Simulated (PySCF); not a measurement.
Screening by computed properties: pick the candidate that meets the target.

Each SMILES stands for a single optimised conformer of the isolated species, non-relativistic unless stated; the electronic structure was computed with PySCF and density fitting.

The conformers computed, where there is a choice (atom-mapped SMILES and torsion angles):
- `[H]/[P:4]=[P:3]\[CH2:2][SiH3:1]`: Si1–C2–P3–P4 -81°
- `[H]/[N:1]=[CH:2]\[SiH:3]([NH2:4])[NH2:5]`: N1–C2–Si3–N4 22°, H–N4–Si3–C2 -163°, H–N4–Si3–C2 57°, H–N5–Si3–C2 45°, H–N5–Si3–C2 -102°
- `[CH3:1][O:2][c:3]1[cH:4][cH:5][cH:6][s:7]1`: C1–O2–C3–C4 179°
- `[BH3-:1][N+:2]#[C:3][CH2:4][S@:5]([CH3:6])=[O:7]`: C3–C4–S5–C6 -60°

The conformers of `FC(F)[C@@H]1BCCCC1` and `C#CCP1(=S)CC=CC1` aren't listed.

Question: Wanted: lowest triplet excitation (Tamm–Dancoff) below 3 eV (TDA PBE0/def2-SVPD) and vertical ionisation energy below 10.1 eV (ΔSCF PBE0/def2-SVPD), at PBE0-D3(BJ)/def2-SVP geometries. Which candidate meets both?
A. `[H]/N=C\[SiH](N)N`
B. `CSC#N`
C. `[H]/P=P\C[SiH3]`
D. `FC(F)[C@@H]1BCCCC1`
E. `c1ccc(OC)s1`

Answer: C. Computed values:
```
           species  lowest triplet excitation (Tamm–Dancoff)  vertical ionisation energy
   [H]/P=P\C[SiH3]                                   2.09 eV                     9.20 eV
 [H]/N=C\[SiH](N)N                                   3.27 eV                     8.87 eV
       c1ccc(OC)s1                                   3.52 eV                     7.95 eV
             CSC#N                                   4.64 eV                     9.99 eV
FC(F)[C@@H]1BCCCC1                                   5.07 eV                    10.21 eV
```

Question: Wanted: smallest rotational constant between 3 GHz and 4 GHz (PBE0-D3(BJ)/def2-SVP) and dipole moment above 3 D (PBE0/def2-SVPD), at PBE0-D3(BJ)/def2-SVP geometries. Which candidate meets both?
A. `[BH3-][N+]#CC[S@](C)=O`
B. `[H]/P=P\C[SiH3]`
C. `[H]/N=C\[SiH](N)N`
D. `COC1=CC=CS1`
E. `c1ccoc1`
F. `CSC#N`

Answer: F. Computed values:
```
               species  smallest rotational constant  dipole moment
[BH3-][N+]#CC[S@](C)=O                     0.921 GHz         3.32 D
           COC1=CC=CS1                     1.392 GHz         0.99 D
       [H]/P=P\C[SiH3]                     1.495 GHz         1.99 D
     [H]/N=C\[SiH](N)N                     2.353 GHz         2.67 D
                 CSC#N                     3.336 GHz         4.26 D
               c1ccoc1                     4.714 GHz         0.61 D
```

Question: Wanted: HOMO energy below -7.5 eV (PBE0/def2-SVPD) and static isotropic polarisability above 70 au (PBE0/def2-SVPD), at PBE0-D3(BJ)/def2-SVP geometries. Which candidate meets both?
A. `C#CCP1(=S)CC=CC1`
B. `[H]/N=C\[SiH](N)N`
C. `CSC#N`
D. `COc1cccs1`
E. `[H]/P=P\C[SiH3]`
F. `FC(F)[C@@H]1BCCCC1`

Answer: F. Computed values:
```csv
species,HOMO energy,static isotropic polarisability
FC(F)[C@@H]1BCCCC1,-8.36 eV,83.5 au
CSC#N,-7.72 eV,49.0 au
[H]/P=P\C[SiH3],-7.31 eV,94.3 au
[H]/N=C\[SiH](N)N,-6.80 eV,62.8 au
C#CCP1(=S)CC=CC1,-6.55 eV,123.5 au
COc1cccs1,-6.08 eV,80.5 au
```

Wall times: PBE0-D3(BJ)/def2-SVP geometry optimisation (6 runs, 7 to 15 atoms), 7.5 s to 2.2 min each; TDDFT PBE0/def2-SVPD (8 runs, 7 to 20 atoms), 9.9 s to 7.3 min each. They ran on one thread of various Arm Neoverse and Intel Xeon processors (where recorded). This isn't a like-for-like benchmark. Some hosts were shared with other jobs, which can slow a run.
